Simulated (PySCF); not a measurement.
Geometries of 2 isomers of C4H7F, from PBE0-D3(BJ)/def2-SVP geometry optimisation, gas phase in PySCF 2.14.0. One conformer each, no zero-point energy, no frequencies.

Question: Which is lower in electronic energy at this level?
A.
```xyz
12
angstrom
F      2.191    1.024   -0.124
C      1.453   -0.114    0.098
C      0.101   -0.005   -0.530
C     -1.063   -0.719    0.094
C     -0.979    0.775    0.159
H      1.357   -0.260    1.189
H      2.013   -0.971   -0.315
H      0.119    0.048   -1.624
H     -0.883   -1.283    1.015
H     -1.800   -1.178   -0.569
H     -0.736    1.236    1.121
H     -1.657    1.364   -0.463
```
B.
```xyz
12
angstrom
C      1.499    0.305    0.213
C      0.026    0.482    0.012
C     -0.855   -0.716    0.170
C     -0.468    1.682   -0.297
F     -1.774    1.898   -0.486
H      2.054    1.243    0.069
H      1.716   -0.066    1.229
H      1.904   -0.442   -0.491
H     -1.908   -0.472   -0.020
H     -0.552   -1.518   -0.524
H     -0.772   -1.131    1.189
H      0.130    2.589   -0.425
```

Answer: B. That is `CC(C)=CF`, 7.4 kcal/mol below the other.

```csv
SMILES,atoms numbered as above,E (Eh),relative (kcal/mol),relative (kJ/mol),dipole (D)
CC(C)=CF,[CH3:1][C:2]([CH3:3])=[CH:4][F:5],-255.98904,0.0,0.0,1.54
FCC1CC1,[F:1][CH2:2][CH:3]1[CH2:4][CH2:5]1,-255.97726,7.4,30.9,1.77
```

As drawn, the lower has a C=C bond outside aromatic rings, which the higher lacks; the higher has a three-membered ring, which the lower lacks.

Timing: of two timed runs behind this (PBE0-D3(BJ)/def2-SVP geometry optimisation; inputs of 12 atoms), the shorter took 18 s of wall time and the longer 32 s, on one thread of Arm Neoverse V1 (where recorded). Some hosts were shared with other jobs.
